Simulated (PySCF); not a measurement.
Constitutional and geometric isomers with formula C3H9N. Isolated molecules, 0 K electronic values unless said otherwise. One relaxed conformer stands for each flexible species; it need not be the lowest. Strings in code marks are SMILES.

Quantity: electronic energy of isomers of C3H9N relative to `CC(C)N` (C–C–N–H torsion 62°), in kcal/mol.

A: `CCCN` (C–C–C–N torsion -63°, C–C–N–H torsion 62°)
B: `CN(C)C`
C: `CCNC` (C–C–N–C torsion 64°)

Question: Rank these by electronic energy of isomers of C3H9N relative to `CC(C)N` (C–C–N–H torsion 62°) (lowest first), as PBE-D3(BJ)/def2-TZVP // B3LYP-D3(BJ)/def2-TZVP (PySCF) gives it.

Answer: A (2.28 kcal/mol), C (8.86 kcal/mol), B (12.8 kcal/mol)
